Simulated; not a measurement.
Input (B97M-V/def2-TZVPD):

Input:
```yaml
crystal:
  periodic: [false, false, false]
  atoms:
    - {symbol: C, position_ang: [-0.00000000, -0.00000000, -0.62581248]}
    - {symbol: N, position_ang: [0.00000000, 0.00000000, 0.53641070]}
basis:
  gaussian:
    orbitals: def2-TZVPD
hamiltonian:
  xc: {name: B97M-V}
magnetization: {spin_polarized: true, initial_magnetization: 1}
output: {forces: true}
```

Output:

```
Functional definition: B97M-V
integrals: 0.01 GiB planned
353 factors; their error is unknown
mean field: 0.20 GiB planned
mean field evaluation 1: about -2519.4683 eV, gradient 3.2e1 eV
mean field evaluation 2: about -2487.6322 eV, gradient 8.2e1 eV
mean field evaluation 4: about -2523.5338 eV, gradient 2.7e0 eV
mean field evaluation 8: about -2523.5710 eV, gradient 1.3e-1 eV
mean field evaluation 16: about -2523.5693 eV, gradient 2.2e-5 eV
mean field -2523.56930256 eV, -92.7394613322 hartree, gradient 2.2e-5 eV, S^2 0.761245; 1 other end points of the search recorded, 0 dependent functions left out
the calculation of the forces begins
reference -2523.56934270 eV, -92.7394628074 hartree; 7, 6 occupied and 67, 68 virtual orbitals, 353 factors
Total energy: -2523.56934270 eV, -92.7394628074 hartree
Atom 0 at    -0.000000    -0.000000    -0.625812 Å, force     0.000000     0.000000     0.138383 eV/Å
Atom 1 at     0.000000     0.000000     0.536411 Å, force     0.000000    -0.000000    -0.138383 eV/Å
Dipole moment:    -0.000000     0.000000    -0.284810 e Å
```
